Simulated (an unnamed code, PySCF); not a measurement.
System: sulfur dioxide, SO2 (charge 0, singlet). SMILES: O=[S+][O-]
Coordinates optimised at B3LYP-D3(BJ)/def2-TZVP (unnamed code):
```xyz
3

S      0.0030    -0.0061     0.3657
O      0.0167     1.2445    -0.3451
O     -0.0228    -1.2322    -0.3863
```
Charge 0, spin multiplicity 1.

Wanted: atomisation energy (electronic, to ground-state atoms), in kJ/mol. Cores are frozen in the correlated levels unless marked. Open shells are spin-unrestricted. Spin-orbit coupling is left out. Non-relativistic. FCI takes restricted orbitals. The coupled-cluster limit lacks core correlation, which all-electron functionals hold. CBS(X,Y): correlation extrapolated as X^-3; Hartree-Fock from the larger set.

The Hartree-Fock reference is unstable (checked in the largest basis), which strains HF and MP2. 

```tsv
level	program	atomisation energy (kJ/mol)
BP86/def2-TZVPD	PySCF	1158.6
TPSS-D4/def2-TZVPD	PySCF + dftd4	?
PBE0/6-31G*	unnamed code	950.4
PBE0-D3(BJ)/def2-TZVPD	unnamed code + dftd3	1057.1
PBE0/def2-QZVPP	unnamed code	?
r2SCAN0/def2-TZVPD	unnamed code	995.2
MN15-D3(BJ)/def2-TZVPD	PySCF + dftd3	1083.3
CAM-B3LYP-D4/def2-TZVPD	unnamed code + dftd4	?
LC-wPBE/def2-TZVPD	unnamed code	1055.4
CCSD/cc-pwCVTZ	unnamed code	?
FCI/STO-3G	unnamed code	212.9
CCSD(T)/CBS(aug-cc-pV(T+d)Z,aug-cc-pV(Q+d)Z)	unnamed code	1079.7
```

Q: What belongs in the gaps?

A: 
- TPSS-D4/def2-TZVPD, atomisation energy (kJ/mol): 1078.5
- PBE0/def2-QZVPP, atomisation energy (kJ/mol): 1060.5
- CAM-B3LYP-D4/def2-TZVPD, atomisation energy (kJ/mol): 1054.6
- CCSD/cc-pwCVTZ, atomisation energy (kJ/mol): 957.5
